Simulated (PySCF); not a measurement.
Functional benchmark on one molecule

Molecule: SMILES FC1CC1, C₃H₅F.

Molfile (atoms numbered from 1):
```
C3H5F
     RDKit          3D

  9  9  0  0  0  0  0  0  0  0999 V2000
    0.8758   -1.5432   -0.7187 F   0  0  0  0  0  0  0  0  0  0  0  0
    0.6011   -0.5451    0.1595 C   0  0  0  0  0  0  0  0  0  0  0  0
   -0.8161   -0.1242    0.3106 C   0  0  0  0  0  0  0  0  0  0  0  0
    0.1802    0.7696   -0.3919 C   0  0  0  0  0  0  0  0  0  0  0  0
    1.2552   -0.5851    1.0371 H   0  0  0  0  0  0  0  0  0  0  0  0
   -1.1826    0.1548    1.3020 H   0  0  0  0  0  0  0  0  0  0  0  0
   -1.5432   -0.6430   -0.3193 H   0  0  0  0  0  0  0  0  0  0  0  0
    0.1053    0.8336   -1.4804 H   0  0  0  0  0  0  0  0  0  0  0  0
    0.5243    1.6826    0.1013 H   0  0  0  0  0  0  0  0  0  0  0  0
  1  2  1  0
  2  3  1  0
  3  4  1  0
  4  2  1  0
  2  5  1  0
  3  6  1  0
  3  7  1  0
  4  8  1  0
  4  9  1  0
M  END
```

Geometry PBE0-D3(BJ)/def2-SVP throughout; GIAO in PySCF, gas phase, one conformer, non-relativistic; equivalent atoms averaged; basis pcSseg-2.

Reference values (measured; solution, not stated per compound (mostly CDCl3 or CCl4); Pretsch, Buehlmann, Badertscher, Structure Determination of Organic Compounds, 4th ed. (2009)): δ(H5) = 4.32 ppm. Computed shifts are taken against TMS, calculated as an isolated molecule at each level.

Problem. How do the functionals HF, LDA, PBE, BLYP, BP86, OPBE, KT2, KT3, B97-D, B3LYP, PBE0, mPW1PW91, WP04, B97-2, BHandHLYP, CAM-B3LYP, wB97X-D, LC-wPBE perform against the reference? Times are CPU seconds on shared hosts with different chips, so compare them loosely; the GGAs took longer than the global hybrids here, which isn't the general rule, and the cause wasn't traced.

Solution. 
| functional | kind | H5 | abs. error H | core-s |
| --- | --- | --- | --- | --- |
| HF | Hartree–Fock | 4.10 | 0.22 | 5 |
| LDA | LDA | 4.57 | 0.25 | 12 |
| PBE | GGA | 4.47 | 0.15 | 16 |
| BLYP | GGA | 4.47 | 0.15 | 16 |
| BP86 | GGA | 4.45 | 0.13 | 16 |
| OPBE | GGA | 4.42 | 0.10 | 16 |
| KT2 | GGA | 4.49 | 0.17 | 16 |
| KT3 | GGA | 4.45 | 0.13 | 16 |
| B97-D | GGA | 4.44 | 0.12 | 15 |
| B3LYP | global hybrid | 4.37 | 0.05 | 11 |
| PBE0 | global hybrid | 4.34 | 0.02 | 11 |
| mPW1PW91 | global hybrid | 4.32 | 0.00 | 11 |
| WP04 | global hybrid | 4.24 | 0.08 | 13 |
| B97-2 | global hybrid | 4.33 | 0.01 | 10 |
| BHandHLYP | global hybrid | 4.26 | 0.06 | 10 |
| CAM-B3LYP | range-separated hybrid | 4.39 | 0.07 | 13 |
| wB97X-D | range-separated hybrid | 4.30 | 0.02 | 13 |
| LC-wPBE | range-separated hybrid | 4.35 | 0.03 | 18 |

For $^{1}$H the closest is mPW1PW91 (0.00 ppm, with B97-2, PBE0, wB97X-D, LC-wPBE practically level) and the furthest LDA (0.25 ppm). One molecule is a small sample, and vibrational and solvent effects are absent from the calculation.

Hardware used for the timed runs behind this: one thread of Arm Neoverse V2 (where recorded). Some machines were shared with other jobs.
